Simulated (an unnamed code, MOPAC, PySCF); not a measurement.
Noncovalent pair: H2O (SMILES O) (first 3 atoms) with CH4O (SMILES CO); geometry from B3LYP-D3(BJ)/def2-TZVP.
(charge 0, multiplicity 1):
```xyz
9

O     -0.114     0.048    -0.310
H      0.660    -0.162    -0.840
H      0.098    -0.257     0.589
C      0.222     0.759     3.049
O      0.355    -0.531     2.446
H     -0.766     1.190     2.866
H      0.970     1.397     2.585
H      0.410     0.715     4.125
H     -0.311    -1.120     2.815
```

Monomers are frozen at their geometry in the pair; levels with a basis set take the counterpoise correction. Rows marked so take none.

Correlated levels freeze the cores. CBS: X⁻³ extrapolation of the correlation energy, Hartree–Fock from the larger set. Rows in 3-21G, 6-31G*, STO-3G carry no dispersion term and start afresh at each structure (6-31G* with six Cartesian d functions). MP2/6-31G* freezes PySCF's default core. The state that PM6 reach isn't checked.

The values were computed with the unnamed code with Gaussian orbitals; MOPAC for PM6 (differences of heats of formation); PySCF for 3-21G rows, 6-31G* rows, STO-3G rows, the dispersion terms.

Other levels give for the interaction energy: PBE/def2-TZVPPD -5.31; B3LYP/def2-TZVPPD -4.81; B3LYP-D3(BJ)/def2-TZVPPD -5.89; wB97M-V/def2-TZVPPD -5.65; MP2/CBS(aug-cc-pVTZ, aug-cc-pVQZ) + ΔCCSD(T)/aug-cc-pVTZ -5.78 kcal/mol.

Common cheap choices:

| level | interaction energy (kcal/mol) | less -5.78 (MP2/CBS(aug-cc-pVTZ, aug-cc-pVQZ) + ΔCCSD(T)/aug-cc-pVTZ) |
|---|---|---|
| PM6 | -4.37 | 1.41 |
| HF/STO-3G (no counterpoise) | -5.10 | 0.68 |
| HF/3-21G (no counterpoise) | -10.18 | -4.40 |
| HF/6-31G* | -4.45 | 1.33 |
| B3LYP/3-21G (no counterpoise) | -12.15 | -6.36 |
| B3LYP/6-31G* (no counterpoise) | -7.37 | -1.59 |
| MP2/6-31G* | -5.12 | 0.66 |
| MP2/6-31G* (no counterpoise) | -7.58 | -1.80 |
